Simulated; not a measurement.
in.yaml

```yaml
crystal:
  periodic: [false, false, false]
  atoms:
    - {symbol: H, position_ang: [0.000000, 0.000000, -1.030333]}
    - {symbol: H, position_ang: [0.000000, 0.000000, -0.075333]}
    - {symbol: F, position_ang: [0.000000, 0.000000, 1.105667]}
basis:
  gaussian: {orbitals: 6-31G}
magnetization: {spin_polarized: false, initial_magnetization: 1}
correlation: {method: mp4, electrons: outside_noble_gas}
output: {forces: true}
```

```sh
$ dft run in.yaml --threads 1 --pin off --events-out ev --progress --plain --max-ram 2393MiB
```

(1) What does the program do with this input?

Answers

(1) Refused. The input was made wrong on purpose (a method name that the input doesn't accept), so the run isn't a sound calculation of what was asked.
```
Error: YAML parse error: error: line 10 column 23: unknown variant `mp4`, expected one of mp2, rpa, ccsd, ccsd_t, bccd, bccd_t, ccsdt, ccsdt_q, ccsdt_q_b, ccsdtq, fci, sc_nevpt2, fic_nevpt4_sd, fic_mrcisd_q, fic_mrcisd_q_relaxed
  --> <input>:10:23
   |
 8 |   gaussian: {orbitals: 6-31G}
 9 | magnetization: {spin_polarized: false, initial_magnetization: 1}
10 | correlation: {method: mp4, electrons: outside_noble_gas}
   |                       ^ unknown variant `mp4`, expected one of mp2, rpa, ccsd, ccsd_t, bccd, bccd_t, ccsdt, ccsdt_q, ccsdt_q_b, ccsdtq, fci, sc_nevpt2, fic_nevpt4_sd, fic_mrcisd_q, fic_mrcisd_q_relaxed
11 | output: {forces: true}
   |
```

The CCSD(T)/6-31G run behind this (3 atoms in its input) lasted 0.03 s of wall time on one thread of Arm Neoverse V2. The host was shared with other jobs. The program was a development build.
